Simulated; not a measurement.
**B2H2 (singlet): trial inputs and their diagnosis at scale of all distances = 2.009**

3 inputs are run for B2H2 (singlet) as typed; the log has to tell whether the result can be used and what must change.

Computed with an electronic-structure code, Gaussian basis. Level: the settings change from run to run.

12 further runs of the same task are left out: 10 that didn't finish, 2 set aside as unsound or not needed.

## (1) The geometry

The geometry derives from a PBE0/def2-TZVP stationary point (not a proven minimum). All distances are scaled together.

4 atoms, charge 0, spin multiplicity 1.

Atoms are counted from 1 here; the program's logs count them from 0.

No contacts short enough for the rule that draws bonds.

## (2) Try 1

The input, in.yaml:

```yaml
crystal:
  periodic: [false, false, false]
  atoms:
    - {symbol: B, position_ang: [0.000000, 0.000000, 1.531903]}
    - {symbol: B, position_ang: [0.000000, 0.000000, -1.531903]}
    - {symbol: H, position_ang: [0.000000, 0.000000, 3.893952]}
    - {symbol: H, position_ang: [0.000000, 0.000000, -3.893952]}
basis:
  gaussian: {orbitals: 6-31G, fitting: {mean_field: def2-universal-jkfit}}
magnetization: {spin_polarized: true, initial_magnetization: 1}
correlation: {method: ccsd, electrons: valence}
scf: {omitted_lower_state_checks: [cluster_reference]}
output: {forces: true}
```

Run with:

```bash
dft run in.yaml --threads 1 --pin off --events-out ev --progress --plain --max-ram 2393MiB
```

The log of the run:

```text
Error: a molecule whose nuclei and cores have a total charge of 12 cannot have a net charge of 0 together with 1 unpaired electrons
```

It took 0.03 s on 1 thread of Intel Xeon at 2.50GHz, shared host.

What is wrong: The run was refused. The number of unpaired electrons doesn't fit the electron count. Cure: make charge and initial_magnetization agree.

## (3) Try 2

The input, in.yaml:

```yaml
crystal:
  periodic: [false, false, false]
  atoms:
    - {symbol: B, position_ang: [0.000000, 0.000000, 1.531903]}
    - {symbol: B, position_ang: [0.000000, 0.000000, -1.531903]}
    - {symbol: H, position_ang: [0.000000, 0.000000, 3.893952]}
    - {symbol: H, position_ang: [0.000000, 0.000000, -3.893952]}
basis:
  gaussian: {orbitals: 6-31G}
magnetization: {spin_polarized: false, initial_magnetization: 1}
correlation: {active_space: {window: {electrons: 6, orbitals: 4}}}
accuracy: high
```

Launched as before.

The log of the run:

```text
Error: a molecule whose nuclei and cores have a total charge of 12 cannot have a net charge of 0 together with 1 unpaired electrons
```

It took 0.03 s on 1 thread of Intel Xeon at 2.50GHz, shared host.

Diagnosis: The run was refused. The number of unpaired electrons doesn't fit the electron count. To mend it, make charge and initial_magnetization agree.

## (4) Try 3

The input, in.yaml:

```yaml
crystal:
  periodic: [false, false, false]
  atoms:
    - {symbol: B, position_ang: [0.000000, 0.000000, 1.531903]}
    - {symbol: B, position_ang: [0.000000, 0.000000, -1.531903]}
    - {symbol: H, position_ang: [0.000000, 0.000000, 3.893952]}
    - {symbol: H, position_ang: [0.000000, 0.000000, -3.893952]}
basis:
  gaussian: {orbitals: 6-31G}
magnetization: {spin_polarized: false, initial_magnetization: 1}
correlation: {method: mp2, electrons: outside_noble_gas}
```

The command is unchanged.

The log of the run:

```text
Error: a molecule whose nuclei and cores have a total charge of 12 cannot have a net charge of 0 together with 1 unpaired electrons
```

Wall time 0.03 s (1 thread of Intel Xeon at 2.50GHz, shared host).

**Diagnosis.** The run was refused. The number of unpaired electrons doesn't fit the electron count. Cure: make charge and initial_magnetization agree.

## (5) Summary

```csv
try,level,ended,cause,time
1,CCSD on UHF/6-31G,refused,the number of unpaired electrons doesn't fit the electron count,0.03 s
2,"CASSCF(6,4)/6-31G",refused,the number of unpaired electrons doesn't fit the electron count,0.03 s
3,MP2 on ROHF/6-31G,refused,the number of unpaired electrons doesn't fit the electron count,0.03 s
```

3 refused.
